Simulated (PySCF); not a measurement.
**C3H6O2 (methyl acetate) at 6 levels**

Aim: a comparison of 6 runs (HF/3-21G, BLYP/6-31G*, CAM-B3LYP/6-31G*, M06-L/6-31G*, PBE0/6-31G*, revPBE/6-31G*) of C3H6O2 (methyl acetate). The job is set up through a Python script.

Program for the calculation: PySCF 2.14.0.

1 further run of the same task is left out (set aside as unsound or not needed).

## (1) Starting point

The species is C3H6O2 (11 atoms), meant as a singlet with charge 0. SMILES: `COC(C)=O`. The C1–H6 distance was set to 1.964 Å, away from the relaxed value. At this shape a bond of the SMILES string is far longer than usual.

Bond lengths: C1–O2 1.423 Å, O2–C3 1.341 Å, C3–C4 1.498 Å, C3–O5 1.201 Å, C1–H7 1.091 Å, C1–H8 1.088 Å, C4–H9 1.092 Å, C4–H10 1.087 Å, C4–H11 1.092 Å. Some angles: C1–O2–C3 115.2°, O2–C3–C4 111.1°, O2–C3–O5 123.3°, C4–C3–O5 125.6°, O2–C1–H7 110.7°, O2–C1–H8 105.9°, C3–C4–H9 109.9°, C3–C4–H10 109.5°, C3–C4–H11 109.9°, H7–C1–H8 110.5°.

## (2) A single-point energy at HF/3-21G (run 1)

Contents of calc.py:

```python
from pyscf import gto, scf

mol = gto.Mole()
mol.atom = '''
C     -3.526461     0.783660     0.124979
O     -2.022428    -1.412958    -0.260903
C      0.188740    -1.015170    -1.434234
C      1.623798    -3.434209    -1.745850
O      0.882459     1.032726    -2.124362
H     -1.717194     3.258266     2.215893
H     -4.003428     1.664083    -1.677064
H     -5.227404     0.139830     1.082881
H      1.987004    -4.277027     0.101546
H      3.397873    -3.060610    -2.710933
H      0.499411    -4.784418    -2.826395
'''
mol.verbose = 3
mol.max_memory = 1860
mol.basis = '3-21g'
mol.unit = 'bohr'
mol.charge = 0
mol.build()

hf = scf.RHF(mol)
hf.conv_tol = 1e-10
hf.kernel()
if not hf.converged:
    hf = hf.newton().run(hf.mo_coeff, hf.mo_occ)

energy = hf.e_tot
print(f'total energy: {energy:.8f} hartree')
```

The run is started by

```console
$ OMP_NUM_THREADS=1 python calc.py
```

Output:

```text
converged SCF energy = -265.199247426914
total energy: -265.19924743 hartree
```

Run time: 1.1 s. Hardware: 1 thread of Intel Xeon at 2.70GHz, shared host; peak memory 0.11 GiB.

## (3) A single-point energy at BLYP/6-31G(d) (spherical functions) (run 2)

Contents of run.py:

```python
from pyscf import gto, dft

mol = gto.M(
    atom='''
C     -1.866123     0.414695     0.066136
O     -1.070223    -0.747705    -0.138064
C      0.099877    -0.537205    -0.758964
C      0.859277    -1.817305    -0.923864
O      0.466977     0.546495    -1.124164
H     -0.908700     1.724200     1.172600
H     -2.118523     0.880595    -0.887464
H     -2.766223     0.073995     0.573036
H      1.051477    -2.263305     0.053736
H      1.798077    -1.619605    -1.434564
H      0.264277    -2.531805    -1.495664
''',
    basis='6-31g*',
    verbose=4,
    max_memory=1860,
    spin=0,
    charge=0,
)

mf = dft.RKS(mol)
mf.xc = 'blyp'
mf.conv_tol = 1e-10
mf.grids.level = 5
mf.kernel()
if not mf.converged:
    mf = mf.newton().run(mf.mo_coeff, mf.mo_occ)

e_final = mf.e_tot
print('E(%s) = %.9f' % ('BLYP', e_final))
```

The run is started by

```console
$ OMP_NUM_THREADS=1 python run.py
```

Output:

```text
PySCF version 2.14.0

[... 89 lines left out ...]
converged SCF energy = -268.177171826659
E(BLYP) = -268.177171827
```

It took 26 s on 1 thread of Intel Xeon at 2.70GHz, shared host; peak memory 0.42 GiB.

## (4) A single-point energy at CAM-B3LYP/6-31G(d) (spherical functions) (run 3)

Contents of calc.py:

```python
from pyscf import gto, dft

mol = gto.M(
    atom=[
    ('C', (-1.866123, 0.414695, 0.066136)),
    ('O', (-1.070223, -0.747705, -0.138064)),
    ('C', (0.099877, -0.537205, -0.758964)),
    ('C', (0.859277, -1.817305, -0.923864)),
    ('O', (0.466977, 0.546495, -1.124164)),
    ('H', (-0.908700, 1.724200, 1.172600)),
    ('H', (-2.118523, 0.880595, -0.887464)),
    ('H', (-2.766223, 0.073995, 0.573036)),
    ('H', (1.051477, -2.263305, 0.053736)),
    ('H', (1.798077, -1.619605, -1.434564)),
    ('H', (0.264277, -2.531805, -1.495664)),
],
    basis='6-31g*',
    max_memory=1860,
    verbose=4,
)

ks = dft.RKS(mol, xc='cam-b3lyp')
ks.conv_tol = 1e-10
ks.grids.level = 5
ks.kernel()
if not ks.converged:
    ks = ks.newton().run(ks.mo_coeff, ks.mo_occ)

e_tot = ks.e_tot
print('E(%s) = %.9f' % ('CAM-B3LYP', e_tot))
```

The run is started by

```console
$ OMP_NUM_THREADS=1 python calc.py
```

Output:

```text
PySCF version 2.14.0

[... 83 lines left out ...]
converged SCF energy = -268.133315254438
E(CAM-B3LYP) = -268.133315254
```

Run time: 50 s. Hardware: 1 thread of Intel Xeon at 2.70GHz, shared host; peak memory 0.42 GiB.

Runs 4 to 5 aren't shown in full; the table further down has their settings and results.

## (5) The energy at revPBE/6-31G(d) (spherical functions) (run 6)

Contents of mol.xyz:

```xyz
11

C     -1.866123     0.414695     0.066136
O     -1.070223    -0.747705    -0.138064
C      0.099877    -0.537205    -0.758964
C      0.859277    -1.817305    -0.923864
O      0.466977     0.546495    -1.124164
H     -0.908700     1.724200     1.172600
H     -2.118523     0.880595    -0.887464
H     -2.766223     0.073995     0.573036
H      1.051477    -2.263305     0.053736
H      1.798077    -1.619605    -1.434564
H      0.264277    -2.531805    -1.495664
```

Contents of run.py:

```python
from pyscf import gto, dft

mol = gto.M(
    atom='mol.xyz',
    verbose=3,
    max_memory=1860,
    basis='6-31g*',
)

ks = dft.RKS(mol, xc='revpbe')
ks.grids.level = 5
ks.conv_tol = 1e-10
ks.kernel()
if not ks.converged:
    ks = ks.newton().run(ks.mo_coeff, ks.mo_occ)

etot = ks.e_tot
print('E = %.10f Eh' % etot)
```

The run is started by

```console
$ OMP_NUM_THREADS=1 python run.py
```

Output:

```text
converged SCF energy = -268.185134113278
E = -268.1851341133 Eh
```

Run time: 27 s. Hardware: 1 thread of Intel Xeon at 2.70GHz, shared host; peak memory 0.42 GiB.

## (6) All runs side by side

```
run                                   level  integration grid  energy (Eh)  dipole moment (D)  HOMO energy (eV)  LUMO energy (eV)  wall time
  1                                HF/3-21G                 –  -265.199247               2.37            -10.07              2.49      1.1 s
  2       BLYP/6-31G* (spherical functions)                 5  -268.177172               2.39             -5.87             -2.31       26 s
  3  CAM-B3LYP/6-31G* (spherical functions)                 5  -268.133315               2.37             -8.83             -0.30       50 s
  4      M06-L/6-31G* (spherical functions)                 5  -268.225309               2.40             -6.47             -2.40       57 s
  5       PBE0/6-31G* (spherical functions)                 5  -267.953139               2.36             -7.53             -1.48       30 s
  6     revPBE/6-31G* (spherical functions)                 5  -268.185134               2.36             -5.96             -2.37       27 s
```

## (7) Summary of results

| quantity | value |
| --- | --- |
| run 6: total energy | -268.18513 Eh |
| run 6: dipole moment | 2.36 D |
| run 6: HOMO energy | -5.96 eV |
| run 6: LUMO energy | -2.37 eV |
| run 6: HOMO–LUMO gap | 3.59 eV |

In words: The dipole moment (its size) runs from 2.36 D (PBE0/6-31G*) to 2.40 D (M06-L/6-31G*). The HOMO–LUMO gap runs from 3.56 eV (BLYP/6-31G*) to 12.56 eV (HF/3-21G). The two ends differ in method and basis. Totals of different functionals can't be ranked against each other. In runs 1, 2, 3, 4, 5, 6 a closed-shell determinant meets a far-stretched bond, which it describes badly. All runs together took 3.2 min, the longest 57 s.
